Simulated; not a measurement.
The input, for the program:

```yaml
crystal:
  periodic: [false, false, false]
  atoms:
    - {symbol: Si, position_ang: [0.000000, 0.032553, 0.617233]}
    - {symbol: C, position_ang: [0.000000, -0.127023, -1.268554]}
    - {symbol: H, position_ang: [0.000000, 0.606549, -2.082531]}
basis:
  gaussian: {orbitals: 6-31G}
magnetization: {spin_polarized: false, initial_magnetization: 5}
correlation: {method: ccsd, electrons: outside_noble_gas}
accuracy: high
```

```sh
$ dft run in.yaml --threads 1 --pin off --events-out ev --progress --plain --max-ram 2393MiB
```

Log:

```
531 factors; integrals over basis functions are off by at most 3.4e-9 eV
mean field evaluation 1: about -8899.3236 eV, gradient 1.0e1 eV
mean field evaluation 2: about -8899.3257 eV, gradient 1.0e1 eV
mean field evaluation 4: about -8900.8852 eV, gradient 1.6e0 eV
mean field evaluation 8: about -8900.9677 eV, gradient 6.9e-3 eV
mean field evaluation 16: about -8899.3233 eV, gradient 1.0e1 eV
mean field evaluation 32: about -8894.7692 eV, gradient 2.2e-2 eV
mean field -8900.96769392 eV, -327.1045294588 hartree, gradient 2.3e-8 eV, S^2 8.750000; 0 other end points of the search recorded, 0 dependent functions left out
6 core orbitals not correlated: weight in the atoms' cores, before any rotation towards them, 1.000 or more for the frozen orbitals, at most 0.000 for the correlated occupied ones
reference -8900.96769392 eV, -327.1045294588 hartree; 7, 2 occupied and 11, 16 virtual orbitals, 531 factors
second order -1.66827457 eV of doubles, -0.05854520 eV of singles
cycle   1  -2.06573564 eV  change   -3.4e-1 eV  update   4.9e-2
cycle   2  -2.23198161 eV  change   -1.7e-1 eV  update   2.3e-2
cycle   3  -2.24928005 eV  change   -1.7e-2 eV  update   8.3e-3
cycle   4  -2.25259776 eV  change   -3.3e-3 eV  update   2.7e-3
cycle   5  -2.25252917 eV  change    6.9e-5 eV  update   7.6e-4
cycle   6  -2.25257844 eV  change   -4.9e-5 eV  update   2.7e-4
cycle   7  -2.25272318 eV  change   -1.4e-4 eV  update   1.0e-4
cycle   8  -2.25270908 eV  change    1.4e-5 eV  update   3.4e-5
cycle   9  -2.25271298 eV  change   -3.9e-6 eV  update   1.2e-5
cycle  10  -2.25271538 eV  change   -2.4e-6 eV  update   4.6e-6
cycle  11  -2.25271599 eV  change   -6.1e-7 eV  update   2.0e-6
cycle  12  -2.25271518 eV  change    8.2e-7 eV  update   7.2e-7
cycle  13  -2.25271515 eV  change    2.3e-8 eV  update   2.2e-7
cycle  14  -2.25271530 eV  change   -1.5e-7 eV  update   8.8e-8
cycle  15  -2.25271533 eV  change   -2.8e-8 eV  update   3.4e-8
cycle  16  -2.25271535 eV  change   -1.8e-8 eV  update   2.1e-8
cycle  17  -2.25271536 eV  change   -7.2e-9 eV  update   1.3e-8
cycle  18  -2.25271512 eV  change    2.4e-7 eV  update   7.2e-8
cycle  19  -2.25271500 eV  change    1.2e-7 eV  update   3.3e-8
cycle  20  -2.25271499 eV  change    1.8e-8 eV  update   1.0e-8
cycle  21  -2.25271498 eV  change    3.3e-9 eV  update   3.5e-9
cycle  22  -2.25271498 eV  change   9.0e-10 eV  update   1.2e-9
cycle  23  -2.25271498 eV  change  -3.8e-11 eV  update  3.8e-10
Total energy: -8903.22040890 eV, -327.1873152075 hartree
```

Ran on 1 thread of Intel Xeon 6975P-C, shared host: 0.39 s wall, 0.09 GiB peak host memory.
